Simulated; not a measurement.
Species: cyclobutene, C4H6, charge 0, multiplicity 1. SMILES: C1=CCC1
Geometry from a B3LYP-D3(BJ)/def2-TZVP optimisation:
```xyz
10

C     -0.0017    -0.6657     0.8139
C     -0.0072     0.6693     0.8108
C      0.0071    -0.7863    -0.6967
C      0.0006     0.7832    -0.7003
H     -0.0030    -1.4081     1.6015
H     -0.0146     1.4154     1.5951
H     -0.8760    -1.2487    -1.1428
H      0.8987    -1.2414    -1.1331
H      0.8885     1.2436    -1.1388
H     -0.8862     1.2362    -1.1485
```

Quantity: atomisation energy (electronic, to ground-state atoms), in eV. Valence correlation only, unless marked. Open shells are spin-unrestricted. Spin-orbit coupling is left out. Non-relativistic. The coupled-cluster limit lacks core correlation, which all-electron functionals hold. CBS marks a two-point X^-3 extrapolation of the correlation energy; Hartree-Fock from the larger set. The bracket is a focal-point correction in the basis named.

```tsv
level	program	atomisation energy (eV)
HF/aug-cc-pVDZ	unnamed code	31.84
HF/cc-pVTZ	unnamed code	32.33
```

**Question.** What does RI-MP2/CBS(cc-pVTZ,cc-pVQZ)+[CCSD(T)-MP2]/cc-pVTZ give?

**Answer.** 43.33 eV, so HF/cc-pVTZ differs from it by -11.00 eV.
